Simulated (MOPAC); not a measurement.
# C4H2N (3-cyano propargyl radical) at PM6-DH+

Aim: the adiabatic ionisation energy of C4H2N (3-cyano propargyl radical) at PM6-DH+, from 2 runs. 

The calculation is run with MOPAC 23.2.5.

15 further runs of the same task are left out: 1 that didn't finish, 14 set aside as unsound or not needed.

### Step 1. The molecule

The species is C4H2N (7 atoms), meant as a doublet with charge 0. SMILES: `[CH2]C#CC#N`. All atoms were displaced at random from a relaxed shape. The run starts from this shape.

Bond lengths: C1–C2 1.352 Å, C2–C3 1.230 Å, C3–C4 1.333 Å, C4–N5 1.178 Å, C1–H6 1.086 Å, C1–H7 1.086 Å. Angles: C1–C2–C3 179.1°, C2–C3–C4 179.0°, C3–C4–N5 179.0°, C2–C1–H6 120.5°, C2–C1–H7 121.5°, H6–C1–H7 118.0°.

### Step 2. A geometry optimisation at PM6-DH+

File calc.mop:

```
DISP EF CYCLES=300 UHF DOUBLET PRECISE GNORM=0.01 BONDS PM6-DH+ THREADS=1 AUX(PRECISION=6)
optimise of C4H2N
[CH2]C#CC#N
C     -0.691508 1     1.008365 1     1.158490 1
C     -0.135844 1     0.203368 1     0.224828 1
C      0.361727 1    -0.543715 1    -0.616465 1
C      0.915220 1    -1.336162 1    -1.534099 1
N      1.421941 1    -2.037819 1    -2.333743 1
H     -1.630149 1     0.736468 1     1.633032 1
H     -0.222625 1     1.942285 1     1.453459 1
```

Launch:

```bash
$ mopac calc.mop
```

calc.out:

```text
MOPAC v23.2.5
PM6-DH+ CALCULATION RESULTS
[...]
 *  GNORM      - EXIT WHEN GRADIENT NORM DROPS BELOW 0.010
[...]
           Empirical Formula: C4 H2 N  =     7 atoms
      MOLECULAR POINT GROUP   :   C2v
[...]
 CYCLE:     1 TIME:   0.000 TIME LEFT:  2.00D  GRAD.:   107.897 HEAT:  107.5726
[...]
 CYCLE:    37 TIME:   0.008 TIME LEFT:  2.00D  GRAD.:     0.008 HEAT:  101.5816
[...]
     SCF FIELD WAS ACHIEVED
[...]
     *    WARNING - An energy term is incorrect or missing!
     *    FINAL HEAT OF FORMATION     =    101.58159 KCAL/MOL
     *    SUM OF CONTRIBUTIONS TO HoF =    100.34516 KCAL/MOL
     *                     DIFFERENCE =      1.23643 KCAL/MOL
          TOTAL ENERGY            =       -692.94844 EV
          ELECTRONIC ENERGY       =      -1984.48246 EV
          CORE-CORE REPULSION     =       1291.53402 EV
          COSMO AREA              =        112.30 SQUARE ANGSTROMS
          COSMO VOLUME            =         92.79 CUBIC ANGSTROMS
          GRADIENT NORM           =          0.00808          =       0.00305 PER ATOM
          IONIZATION POTENTIAL    =         10.137428 EV
          ALPHA SOMO LUMO (EV)    =        -10.137 -0.352
          BETA  SOMO LUMO (EV)    =        -10.821 -1.696
          NO. OF ALPHA ELECTRONS  =         12
[...]
                             CARTESIAN COORDINATES
   1    C       -0.711462733     1.028425056     1.180766828
   2    C       -0.158505147     0.229121946     0.264189168
   3    C        0.382505926    -0.553233816    -0.632890272
   4    C        0.945026149    -1.365845919    -1.565281523
   5    N        1.427429985    -2.062396809    -2.364727735
   6    H       -1.646451434     0.784681306     1.670578086
   7    H       -0.254295010     1.962871621     1.482986184
           Empirical Formula: C4 H2 N  =     7 atoms
      MOLECULAR POINT GROUP   :   C2v
[...]
              NET ATOMIC CHARGES AND DIPOLE CONTRIBUTIONS
  ATOM NO.   TYPE          CHARGE      No. of ELECS.   s-Pop       p-Pop
    1          C          -0.285645        4.2856     1.11979     3.16586
    2          C           0.081860        3.9181     1.10669     2.81145
    3          C          -0.129359        4.1294     1.08307     3.04629
    4          C           0.136409        3.8636     1.08024     2.78336
    5          N          -0.174114        5.1741     1.81493     3.35918
    6          H           0.185424        0.8146     0.81458
    7          H           0.185424        0.8146     0.81458
 DIPOLE           X         Y         Z       TOTAL
 POINT-CHG.    -1.591     2.300     2.638     3.844
 HYBRID        -0.234     0.337     0.387     0.564
 SUM           -1.825     2.637     3.025     4.408
[...]
                    (S**2)  =    0.996755
[...]
 * JOB ENDED NORMALLY *
[...]
```

Wall time 0.16 s (1 thread of Arm Neoverse N1, shared host).

Step by step:

```
step  energy from the first frame kept (eV)  largest force (eV/Å)
   0                                 0.0000                3.7018
   2                                -0.1214               10.8334
   4                                -0.2125                2.6543
   6                                -0.2460                0.8238
   8                                -0.2563                0.1813
  10                                -0.2594                0.0498
  12                                -0.2596                0.0285
  14                                -0.2596                0.0157
  16                                -0.2597                0.0197
  18                                -0.2598                0.0082
  20                                -0.2598                0.0079
  22                                -0.2598                0.0087
  24                                -0.2598                0.0030
  26                                -0.2598                0.0020
  28                                -0.2598                0.0018
  30                                -0.2598                0.0011
  32                                -0.2598                0.0018
  34                                -0.2598                0.0009
  36                                -0.2598                0.0003
```

After the run. Bond lengths: C1–C2 1.336 Å, C2–C3 1.307 Å, C3–C4 1.359 Å, C4–N5 1.165 Å, C1–H6 1.083 Å, C1–H7 1.083 Å. Angles: C1–C2–C3 180.0°, C2–C3–C4 180.0°, C3–C4–N5 180.0°, C2–C1–H6 122.2°, C2–C1–H7 122.2°, H6–C1–H7 115.6°.

### Step 3. The singlet cation: a structure relaxation at PM6-DH+

File mol.mop:

```
pm6-dh+ disp gnorm=0.05 charge=1 cycles=300 aux(precision=6) t=10m threads=1
C4H2N optimise

C     -0.711463 +1     1.028425 +1     1.180767 +1
C     -0.158505 +1     0.229122 +1     0.264189 +1
C      0.382506 +1    -0.553234 +1    -0.632890 +1
C      0.945026 +1    -1.365846 +1    -1.565282 +1
N      1.427430 +1    -2.062397 +1    -2.364728 +1
H     -1.646451 +1     0.784681 +1     1.670578 +1
H     -0.254295 +1     1.962872 +1     1.482986 +1
```

Launch:

```bash
$ mopac mol.mop
```

mol.out:

```text
MOPAC v23.2.5
PM6-DH+ CALCULATION RESULTS
[...]
 *  GNORM      - EXIT WHEN GRADIENT NORM DROPS BELOW 0.050
[...]
           Empirical Formula: C4 H2 N  =     7 atoms
      MOLECULAR POINT GROUP   :   C2v
[...]
 CYCLE:     1 TIME:   0.000 TIME LEFT: 10.00M  GRAD.:    40.365 HEAT:  319.6834
[...]
 CYCLE:    20 TIME:   0.000 TIME LEFT: 10.00M  GRAD.:     0.034 HEAT:  319.2380
[...]
     SCF FIELD WAS ACHIEVED
[...]
     *    WARNING - An energy term is incorrect or missing!
     *    FINAL HEAT OF FORMATION     =    319.23800 KCAL/MOL
     *    SUM OF CONTRIBUTIONS TO HoF =    317.82794 KCAL/MOL
     *                     DIFFERENCE =      1.41006 KCAL/MOL
          TOTAL ENERGY            =       -683.51753 EV
          ELECTRONIC ENERGY       =      -1971.65595 EV
          CORE-CORE REPULSION     =       1288.13842 EV
          COSMO AREA              =        112.26 SQUARE ANGSTROMS
          COSMO VOLUME            =         92.75 CUBIC ANGSTROMS
          GRADIENT NORM           =          0.03404          =       0.01287 PER ATOM
          IONIZATION POTENTIAL    =         16.836022 EV
          HOMO LUMO ENERGIES (EV) =        -16.836 -8.671
          NO. OF FILLED LEVELS    =         11
          MOLECULAR WEIGHT        =         64.0665         POINT GROUP:  C2v
[...]
                             CARTESIAN COORDINATES
   1    C       -0.712411394     1.029352623     1.181882255
   2    C       -0.159494933     0.230827873     0.266326308
   3    C        0.381557559    -0.550343660    -0.629831670
   4    C        0.948671593    -1.370536940    -1.570726980
   5    N        1.428627568    -2.065438476    -2.368073024
   6    H       -1.668518683     0.772898262     1.677583210
   7    H       -0.239311203     1.983117700     1.485461354
           Empirical Formula: C4 H2 N  =     7 atoms
      MOLECULAR POINT GROUP   :   C2v
[...]
              NET ATOMIC CHARGES AND DIPOLE CONTRIBUTIONS
  ATOM NO.   TYPE          CHARGE      No. of ELECS.   s-Pop       p-Pop
    1          C           0.254955        3.7450     1.17232     2.57273
    2          C          -0.250458        4.2505     1.10576     3.14470
    3          C           0.476118        3.5239     1.11787     2.40601
    4          C          -0.082813        4.0828     1.08501     2.99780
    5          N           0.180042        4.8200     1.80189     3.01807
    6          H           0.211073        0.7889     0.78893
    7          H           0.211083        0.7889     0.78892
 DIPOLE           X         Y         Z       TOTAL
 POINT-CHG.    -2.653     3.833     4.396     6.407
 HYBRID        -0.234     0.340     0.390     0.568
 SUM           -2.887     4.173     4.786     6.975
[...]
 * JOB ENDED NORMALLY *
[...]
```

Run time: 0.06 s. Hardware: 1 thread of Arm Neoverse N1, shared host.

Steps, from the record of the run:

```
step  energy from the first frame kept (eV)  largest force (eV/Å)
   0                                 0.0000                0.9749
   1                                -0.0049                1.1920
   2                                -0.0094                1.1482
   3                                -0.0138                0.5906
   4                                -0.0162                0.6049
   5                                -0.0187                0.2229
   6                                -0.0190                0.2993
   7                                -0.0192                0.1295
   8                                -0.0193                0.0587
   9                                -0.0193                0.0364
  10                                -0.0193                0.0164
  11                                -0.0193                0.0048
  12                                -0.0193                0.0022
  13                                -0.0193                0.0023
  14                                -0.0193                0.0025
  15                                -0.0193                0.0014
  16                                -0.0193                0.0017
  17                                -0.0193                0.0018
  18                                -0.0193                0.0012
  19                                -0.0193                0.0009
```

After the run. Bond lengths: C1–C2 1.335 Å, C2–C3 1.306 Å, C3–C4 1.371 Å, C4–N5 1.161 Å, C1–H6 1.107 Å, C1–H7 1.107 Å. Angles: C1–C2–C3 180.0°, C2–C3–C4 180.0°, C3–C4–N5 180.0°, C2–C1–H6 121.8°, C2–C1–H7 121.8°, H6–C1–H7 116.5°.

### Step 4. Summary of results

Level: PM6-DH+.

| quantity | value |
| --- | --- |
| run 1, PM6-DH+: total energy at the end | -25.46539 Eh |
| run 1, PM6-DH+: dipole moment | 4.41 D |
| run 1, PM6-DH+: HOMO energy (over α and β) | -10.14 eV |
| run 1, PM6-DH+: LUMO energy (over α and β) | -1.70 eV |
| run 1, PM6-DH+: dispersion energy | -1.22 kJ/mol |
| run 1, PM6-DH+: heat of formation | 101.6 kcal/mol |
| run 1, PM6-DH+: ⟨S²⟩ | 0.997 |
| singlet cation: total energy at the end | -25.11881 Eh |
| singlet cation: HOMO energy | -16.84 eV |
| singlet cation: LUMO energy | -8.67 eV |
| singlet cation: HOMO–LUMO gap | 8.16 eV |
| singlet cation: dispersion energy | -1.22 kJ/mol |
| singlet cation: heat of formation | 319.2 kcal/mol |
| adiabatic ionisation energy (to the singlet cation, no zero-point term) | 9.438 eV |

In words: The adiabatic ionisation energy (to the singlet cation, no zero-point term) is 9.44 eV (911 kJ/mol). ⟨S²⟩ (run 1, PM6-DH+) is 1.00 where a pure doublet has 0.75: the reference is spin-contaminated. The optimisation (run 1, PM6-DH+) took 36 steps and changed the energy by -0.260 eV. The optimisation (singlet cation) took 19 steps and changed the energy by -0.019 eV.
